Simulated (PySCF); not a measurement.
Isomers of C4H6N2, one GFN2-xTB conformer each. Single-point energies are computed at PBE0/pcSseg-1 (PySCF, gas phase, no added dispersion term), electronic only.

```json
{"SMILES": "Cn1cccn1", "GFN2-xTB relative energy (kJ/mol)": "46.6"}
{"SMILES": "C=C/N=C\\N=C", "GFN2-xTB relative energy (kJ/mol)": "230.9"}
{"SMILES": "Cc1ncc[nH]1", "GFN2-xTB relative energy (kJ/mol)": "0.0"}
{"SMILES": "Cc1cc[nH]n1", "GFN2-xTB relative energy (kJ/mol)": "54.2"}
{"SMILES": "Cn1ccnc1", "GFN2-xTB relative energy (kJ/mol)": "1.8"}
```

Conformers: `[CH2:1]=[CH:2]/[N:3]=[CH:4]\[N:5]=[CH2:6]` with C1–C2–N3–C4 -166°, N3–C4–N5–C6 58°.

What does PBE0/pcSseg-1 give for the same structures?

| SMILES | PBE0/pcSseg-1 E (Eh) | PBE0/pcSseg-1 (kJ/mol) | GFN2-xTB (kJ/mol) | point group |
| --- | --- | --- | --- | --- |
| Cc1ncc[nH]1 | -265.20059 | 0.0 | 0.0 | Cs |
| Cn1ccnc1 | -265.18802 | 33.0 | 1.8 | near Cs |
| Cc1cc[nH]n1 | -265.18191 | 49.0 | 54.2 | – |
| Cn1cccn1 | -265.17348 | 71.2 | 46.6 | near Cs |
| C=C/N=C\N=C | -265.11335 | 229.1 | 230.9 | C1 |

Both levels put the same isomer lowest; measured from each level's own lowest isomer, the values differ by up to 31.2 kJ/mol (Cn1ccnc1: 1.8 against 33.0). As drawn, the lowest has an aromatic ring and an N–H bond, which the highest lacks; the highest has a C=N bond and a C=C bond outside aromatic rings, which the lowest lacks.

Which frontier levels, dipoles and rotational constants go with these structures?

```tsv
SMILES	HOMO (eV, PBE0/pcSseg-1)	LUMO (eV)	dipole (D)	A, B, C (MHz)
Cc1ncc[nH]1	-6.39	0.86	3.69	9009, 3664, 2648
Cn1ccnc1	-6.59	0.70	4.21	9380, 3665, 2680
Cc1cc[nH]n1	-7.08	0.70	1.94	9116, 3551, 2596
Cn1cccn1	-7.09	0.55	2.37	9200, 3769, 2719
C=C/N=C\N=C	-6.44	-1.60	2.89	8837, 2374, 1931
```

Cost: 5 timed runs behind this (PBE0/pcSseg-1 NMR shielding; inputs of 12 atoms) needed 11 to 32 s of wall time each (median 16 s), on one thread (processor not recorded).
